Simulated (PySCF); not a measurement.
Gas-phase reaction: 2 H₃SiOCH₃ + C₄H₈ (1-butene) ⇌ 2 CH₃SiH₃ + 2 C₂H₄O (ethylene oxide)

Computed with PySCF (xtb for GFN2) and rigid-rotor harmonic-oscillator thermochemistry at 1 bar. † marks an energy on the PBE0/def2-TZVP geometry and frequencies; other levels use their own. MP2 freezes the core. 6-31G* has spherical d functions here. All species are closed-shell singlets. MP2 isn't extrapolated to the basis-set limit.

```tsv
level	ΔH°(298 K), kJ
BLYP/def2-TZVP†	309
GFN2-xTB	388
HF/6-31G*	339
HF/def2-TZVP†	365
M06-2X/def2-TZVP†	?
MP2/def2-TZVPP†	334
PBE/def2-SVP	?
PBE0/def2-QZVP†	?
PBE0/def2-TZVP	?
```

**Question.** Fill in the missing entries.

**Answer.** 
- M06-2X/def2-TZVP†, ΔH°(298 K), kJ: 329
- PBE/def2-SVP, ΔH°(298 K), kJ: 270
- PBE0/def2-QZVP†, ΔH°(298 K), kJ: 298
- PBE0/def2-TZVP, ΔH°(298 K), kJ: 297
